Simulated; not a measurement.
# [PH2]− (phosphanide): levels of theory compared

Aim: a comparison of 6 runs (CAM-B3LYP/6-31G*, r2SCAN/6-31G*, r2SCAN0/6-31G*, BCCD(T)/3-21G, CCSDT/6-31G*, UCCSD(T)/6-31G*) of [PH2]− (phosphanide). 

The calculation is run with an electronic-structure code.

**1. The molecule**

The species is [PH2]− (3 atoms), meant as a singlet with charge -1. SMILES: `[PH2-]`. The H2–P1 distance was set to 2.018 Å, away from the relaxed value. At this shape the atoms don't form one bonded unit as the SMILES string has it.

Bond lengths: P1–H3 1.345 Å. A long bond or contact: P1–H2 2.018 Å.

**2. A single-point energy at CAM-B3LYP/6-31G(d) (spherical functions) (run 1)**

job.yaml reads:

```yaml
crystal:
  periodic: [false, false, false]
  atoms:
    - {symbol: P, position_ang: [0.695579, -0.935462, 0.285009]}
    - {symbol: H, position_ang: [0.105590, 0.990220, 0.165130]}
    - {symbol: H, position_ang: [-0.407841, -1.338532, -0.370221]}
basis:
  gaussian:
    orbitals: 6-31G_st_-spherical.json
total_charge: -1
hamiltonian:
  xc: {name: CAM-B3LYP}
accuracy: high
```

The basis set 6-31G* is read from a file made from the Basis Set Exchange's data (not shown).

Run with:

```
$ dft run job.yaml --threads 1 --pin off --max-ram 2610MiB --events-out events.jsonl --progress --plain --runs-dir runs
```

The log of the run:

```text
Warning: RAYON_NUM_THREADS=1 ignored (pool sized by the plan → 1); use --threads N
Functional definition: CAM-B3LYP
  name "CAM-B3LYP"
  parameter alpha = 0.19
  parameter beta = 0.46
  parameter omega = 0.33/bohr
  parameter ac = 0.81
  exchange = (1 - alpha - beta)*b88_x + beta*b88_x_sr(omega) + alpha*exact_x + beta*exact_x_lr(omega)
  correlation = (1 - ac)*vwn5_c + ac*lyp_c
383 factors; integrals over basis functions are off by at most 3.4e-9 eV
158 factors; integrals over basis functions are off by at most 1.0e-9 eV
mean field evaluation 1: about -9318.4345 eV, gradient 7.5e0 eV
mean field evaluation 2: about -9318.6093 eV, gradient 3.9e0 eV
mean field evaluation 4: about -9318.6698 eV, gradient 1.7e-1 eV
mean field evaluation 8: about -9318.6652 eV, gradient 1.4e-3 eV
mean field evaluation 16: about -9318.6652 eV, gradient 8.5e-8 eV
mean field -9318.66522277 eV, -342.4546305185 hartree, gradient 6.5e-9 eV, S^2 0.000000; 0 other end points of the search recorded, 0 dependent functions left out
reference -9318.66523574 eV, -342.4546309954 hartree; 9, 9 occupied and 13, 13 virtual orbitals, 383 factors
Total energy: -9318.66523574 eV, -342.4546309954 hartree
```

Wall time 0.85 s (1 thread of Arm Neoverse V1, shared host).

**3. The energy at r2SCAN/6-31G(d) (spherical functions) (run 2)**

in.yaml reads:

```yaml
crystal:
  periodic: [false, false, false]
  atoms:
    - {symbol: P, position_ang: [0.695579, -0.935462, 0.285009]}
    - {symbol: H, position_ang: [0.105590, 0.990220, 0.165130]}
    - {symbol: H, position_ang: [-0.407841, -1.338532, -0.370221]}
basis:
  gaussian: {orbitals: 6-31G_st_-spherical.json}
total_charge: -1
hamiltonian: {xc: r2scan}
accuracy: high
```

The basis set 6-31G* is read from a file made from the Basis Set Exchange's data (not shown).

Run with:

```
$ dft run in.yaml --threads 1 --pin off --max-ram 2610MiB --events-out events.jsonl --progress --plain --runs-dir runs
```

The log of the run:

```text
Warning: RAYON_NUM_THREADS=1 ignored (pool sized by the plan → 1); use --threads N
Functional definition: r2SCAN
  name "r2SCAN"
  parameter k0 = 0.174
  parameter k1 = 0.065
  parameter a1 = 4.9479
  exchange = r2scan_x(k0 = k0, k1 = k1, a1 = a1)
  correlation = r2scan_c
383 factors; integrals over basis functions are off by at most 3.4e-9 eV
mean field evaluation 1: about -9317.5591 eV, gradient 8.2e0 eV
mean field evaluation 2: about -9316.8422 eV, gradient 1.4e1 eV
mean field evaluation 4: about -9317.8450 eV, gradient 2.9e-1 eV
mean field evaluation 8: about -9317.8386 eV, gradient 1.2e-2 eV
mean field evaluation 16: about -9317.8386 eV, gradient 8.7e-8 eV
mean field -9317.83859858 eV, -342.4242526399 hartree, gradient 8.7e-8 eV, S^2 0.000000; 0 other end points of the search recorded, 0 dependent functions left out
reference -9317.83859900 eV, -342.4242526555 hartree; 9, 9 occupied and 13, 13 virtual orbitals, 383 factors
Total energy: -9317.83859900 eV, -342.4242526555 hartree
```

Run time: 1.5 s. Hardware: 1 thread of Arm Neoverse V1, shared host; peak memory 0.1 GiB.

Run 3 isn't shown in full; the table further down has it.

**4. A single-point energy at BCCD(T)/3-21G (run 4)**

in.yaml reads:

```yaml
crystal:
  periodic: [false, false, false]
  atoms:
    - symbol: P
      position_ang: [0.695579, -0.935462, 0.285009]
    - symbol: H
      position_ang: [0.105590, 0.990220, 0.165130]
    - symbol: H
      position_ang: [-0.407841, -1.338532, -0.370221]
basis:
  gaussian: {orbitals: 3-21G.json}
total_charge: -1
correlation: {method: bccd_t, frozen_orbitals: {H: 0, P: 5}}
accuracy: high
scf: {omitted_lower_state_checks: [cluster_reference, increment]}
```

The basis set 3-21G is read from a file made from the Basis Set Exchange's data (not shown).

Run with:

```
$ dft run in.yaml --threads 1 --pin off --max-ram 2610MiB --events-out events.jsonl --progress --plain --runs-dir runs
```

The log of the run, cut to the lines that bear on the results:

```text
Warning: RAYON_NUM_THREADS=1 ignored (pool sized by the plan → 1); use --threads N
Functional definition: HF
  name "HF"
[...]
319 factors; integrals over basis functions are off by at most 2.2e-9 eV
[...]
mean field -9253.54172452 eV, -340.0613861004 hartree, gradient 3.0e-8 eV, S^2 0.000000; 0 other end points of the search recorded, 0 dependent functions left out; unrestricted orbitals would lower it
5 core orbitals not correlated: weight in the atoms' cores, before any rotation towards them, 1.000 or more for the frozen orbitals, at most 0.000 for the correlated occupied ones
reference -9253.54172452 eV, -340.0613861004 hartree; 4, 4 occupied and 8, 8 virtual orbitals, 319 factors
second order -1.66079034 eV of doubles, -0.00000000 eV of singles
cycle   1  -2.03561114 eV  change   -3.7e-1 eV  update   6.4e-2
[...]
cycle  20  -2.26182353 eV  change  -2.5e-10 eV  update  3.1e-10
perturbative correction -0.03487350 eV, -0.0012815773 hartree
Total energy: -9255.83842155 eV, -340.1457881592 hartree
Checks for a lower state left out: cluster_reference, increment
```

Wall time 0.22 s (1 thread of Arm Neoverse V1, shared host).

Run 5 isn't shown in full; the table further down has it.

**5. A single-point energy at UCCSD(T)/6-31G(d) (spherical functions) (run 6)**

run.yaml reads:

```yaml
basis:
  gaussian: {orbitals: 6-31G_st_-spherical.json}
crystal:
  periodic: [false, false, false]
  atoms:
    - {symbol: P, position_ang: [0.695579, -0.935462, 0.285009]}
    - {symbol: H, position_ang: [0.105590, 0.990220, 0.165130]}
    - {symbol: H, position_ang: [-0.407841, -1.338532, -0.370221]}
total_charge: -1
magnetization: {spin_polarized: true, initial_magnetization: 0}
correlation: {method: ccsd_t, frozen_orbitals: {H: 0, P: 5}}
accuracy: high
scf: {omitted_lower_state_checks: [cluster_reference, increment]}
```

The basis set 6-31G* is read from a file made from the Basis Set Exchange's data (not shown).

Run with:

```
$ dft run run.yaml --threads 1 --pin off --max-ram 2610MiB --events-out events.jsonl --progress --plain --runs-dir runs
```

The log of the run, cut to the lines that bear on the results:

```text
Warning: RAYON_NUM_THREADS=1 ignored (pool sized by the plan → 1); use --threads N
[... 2 set-up lines as earlier in the session ...]
[...]
383 factors; integrals over basis functions are off by at most 3.4e-9 eV
[...]
mean field -9300.29383615 eV, -341.7794945130 hartree, gradient 2.3e-8 eV, S^2 0.061921; 5 other end points of the search recorded, 0 dependent functions left out
5 core orbitals not correlated: weight in the atoms' cores, before any rotation towards them, 1.000 or more for the frozen orbitals, at most 0.000 for the correlated occupied ones
reference -9300.29383615 eV, -341.7794945130 hartree; 4, 4 occupied and 13, 13 virtual orbitals, 383 factors
second order -2.78537547 eV of doubles, -0.00000000 eV of singles
cycle   1  -3.27785599 eV  change   -4.9e-1 eV  update   7.5e-2
[...]
cycle  23  -3.61127384 eV  change  -4.1e-10 eV  update  3.8e-10
perturbative correction -0.10401307 eV, -0.0038224099 hartree
Total energy: -9304.00912307 eV, -341.9160287888 hartree
Checks for a lower state left out: cluster_reference, increment
```

Run time: 0.52 s. Hardware: 1 thread of Arm Neoverse V1, shared host.

**6. Overview of the runs**

```csv
run,level,frozen core orbitals,energy (Eh),wall time
1,CAM-B3LYP/6-31G* (spherical functions),–,-342.454631,0.85 s
2,r2SCAN/6-31G* (spherical functions),–,-342.424253,1.5 s
3,r2SCAN0/6-31G* (spherical functions),–,-342.418395,1.5 s
4,BCCD(T)/3-21G,5,-340.145788,0.22 s
5,CCSDT/6-31G* (spherical functions),5,-341.916820,0.56 s
6,UCCSD(T)/6-31G* (spherical functions),5,-341.916029,0.52 s
```

**7. Summary of results**

```
                                          quantity          value
                               run 6: total energy  -341.91603 Eh
run 6: correlation energy (5 core orbitals frozen)     -136.5 mEh
                             run 6: (T) correction      -3.82 mEh
          run 6: ⟨S²⟩ of the reference determinant          0.062
                              run 6: T1 diagnostic          0.038
```

**Reading.** Totals of different functionals can't be ranked against each other. In run 6 the T1 diagnostic is large, so a single reference may not serve. All runs together took 5.2 s, the longest 1.5 s.
